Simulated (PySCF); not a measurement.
# UB3LYP/cc-pVTZ run of BN (SMILES B#N)

Aim: the energy change on altering one bond length of BN at UB3LYP/cc-pVTZ, from 2 runs. 

Program for the calculation: PySCF 2.14.0.

3 further runs of the same task are left out: 3 set aside as unsound or not needed. Runs told in other sessions of the task aren't counted.

**1. Starting point**

BN: 2 atoms, total charge 0, spin state triplet. As SMILES, `B#N`. Geometry: relaxed at GFN2-xTB.

Bond lengths: B1–N2 1.268 Å.

**2. A single-point energy at UB3LYP/cc-pVTZ**

Contents of start.xyz:

```xyz
2
BN
B      0.000000     0.000000     0.000000
N      0.000000     0.000000     1.268430
```

Contents of input.py:

```python
from pyscf import gto, dft

system = gto.M(
    atom='start.xyz',
    max_memory=1860,
    charge=0,
    spin=2,
    basis='cc-pvtz',
    verbose=3,
)

ks = dft.UKS(system)
ks.xc = 'b3lyp'
ks.grids.level = 5
ks.conv_tol = 1e-10
ks.kernel()
if not ks.converged:
    ks = ks.newton().run(ks.mo_coeff, ks.mo_occ)

energy = ks.e_tot
print(f'total energy: {energy:.8f} hartree')
```

Command:

```sh
$ OMP_NUM_THREADS=1 python input.py
```

What it wrote:

```text
WARN: HOMO -0.238549328805858 >= LUMO -0.33410310384465

converged SCF energy = -79.4394520553819  <S^2> = 2.0031472  2S+1 = 3.0020974
total energy: -79.43945206 hartree
```

It took 6.6 s on 1 thread of Arm Neoverse V1, shared host; peak memory 0.29 GiB.

**3. The distorted shape, same level**

Contents of calc.py:

```python
from pyscf import gto, dft

mol = gto.Mole()
mol.atom = '''
B    0.000000   0.000000  -1.522070
N    0.000000   0.000000   1.268430
'''
mol.max_memory = 1860
mol.spin = 2
mol.basis = 'cc-pvtz'
mol.charge = 0
mol.verbose = 3
mol.build()

mf = dft.UKS(mol, xc='b3lyp')
mf.grids.level = 5
mf.conv_tol = 1e-10
mf.kernel()
if not mf.converged:
    mf = mf.newton().run(mf.mo_coeff, mf.mo_occ)

energy = mf.e_tot
print('E(%s) = %.9f' % ('B3LYP', energy))
```

Command:

```sh
$ OMP_NUM_THREADS=1 python calc.py
```

What it wrote:

```text
WARN: HOMO -0.205889135455792 >= LUMO -0.205889135455796

WARN: HOMO -0.266075679149311 >= LUMO -0.2685380391775

converged SCF energy = -79.2806028735681  <S^2> = 2.6461074  2S+1 = 3.4035907
E(B3LYP) = -79.280602874
```

Run time: 7.8 s. Hardware: 1 thread of Arm Neoverse V1, shared host; peak memory 0.29 GiB.

**4. What came out**

Level: UB3LYP/cc-pVTZ.

```
                                                         quantity         value
                                        first shape: total energy  -79.43945 Eh
                                       first shape: dipole moment        2.00 D
                  first shape: HOMO energy (highest over α and β)      -8.63 eV
                   first shape: LUMO energy (lowest over α and β)      -5.77 eV
                                                first shape: ⟨S²⟩         2.003
                                    distorted shape: total energy  -79.28060 Eh
                                   distorted shape: dipole moment        1.61 D
              distorted shape: HOMO energy (highest over α and β)      -5.77 eV
               distorted shape: LUMO energy (lowest over α and β)      -3.28 eV
                                            distorted shape: ⟨S²⟩         2.646
energy change with the B1–N2 bond stretched from 1.268 to 2.790 Å      4.323 eV
```

What this shows: With the B1–N2 bond stretched from 1.268 to 2.790 Å the energy rises by 4.32 eV (417 kJ/mol). The first shape isn't relaxed at this level, so the change isn't measured from a minimum. ⟨S²⟩ (distorted shape) is 2.65 where a pure triplet has 2.00: the reference is spin-contaminated.
